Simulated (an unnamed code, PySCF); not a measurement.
A molecule has these computed properties:

| Property | Result |
|---|---|
| atomisation energy (CCSD(T)/CBS(cc-pV(Q+d)Z,cc-pV(5+d)Z) + [CCSDT(Q) - CCSD(T)]/cc-pV(D+d)Z + core + X2C, the unnamed code; electronic, to ground-state atoms. No spin-orbit coupling) | 260.6 kcal/mol |
| mean static polarisability (PBE/def2-TZVPD, PySCF; gas phase, geometry TPSSh-D3(BJ)/def2-TZVP) | 59.7 bohr³ |
| dipole moment (B3LYP/def2-TZVPD, PySCF; gas phase, geometry TPSSh-D3(BJ)/def2-TZVP) | 1.08 D |
| mean static polarisability (B3LYP/def2-TZVPD, PySCF; gas phase, geometry TPSSh-D3(BJ)/def2-TZVP) | 58.1 bohr³ |
| dipole moment (B3LYP/def2-TZVPD, PySCF; gas phase, geometry PBE0-D3(BJ)/def2-TZVP) | 1.03 D |
| mean static polarisability (B3LYP/def2-TZVPD, PySCF; gas phase, geometry PBE0-D3(BJ)/def2-TZVP) | 57.9 bohr³ |
| dipole moment (PBE/def2-TZVPD, PySCF; gas phase, geometry TPSSh-D3(BJ)/def2-TZVP) | 0.95 D |

Question: Which substance is it?
A) Cl3Sn (SMILES [Cl][Sn]([Cl])[Cl], multiplicity 2)
B) OSi (SMILES O=[Si])
C) BiCl3 (SMILES [Cl][Bi]([Cl])[Cl])
D) HCl2Si (SMILES Cl[SiH]Cl, multiplicity 2)

Answer: D, HCl2Si (SMILES Cl[SiH]Cl, multiplicity 2). The others differ: OSi (SMILES O=[Si]) has dipole moment 2.90 D (PBE/def2-TZVPD, PySCF; gas phase, geometry B3LYP-D3(BJ)/def2-TZVPD) and mean static polarisability 30.8 bohr³ (PBE/def2-TZVPD, PySCF; gas phase, geometry B3LYP-D3(BJ)/def2-TZVPD); BiCl3 (SMILES [Cl][Bi]([Cl])[Cl]) has dipole moment 3.75 D (PBE/def2-TZVPD, PySCF; gas phase, geometry B3LYP-D3(BJ)/def2-SVP) and mean static polarisability 95.0 bohr³ (PBE/def2-TZVPD, PySCF; gas phase, geometry B3LYP-D3(BJ)/def2-SVP); Cl3Sn (SMILES [Cl][Sn]([Cl])[Cl], multiplicity 2) has dipole moment 1.94 D (PBE/def2-TZVPD, PySCF; gas phase, geometry PBE0-D3(BJ)/def2-SVP) and mean static polarisability 92.0 bohr³ (PBE/def2-TZVPD, PySCF; gas phase, geometry PBE0-D3(BJ)/def2-SVP).

The unnamed code is a quantum-chemistry and plane-wave program.
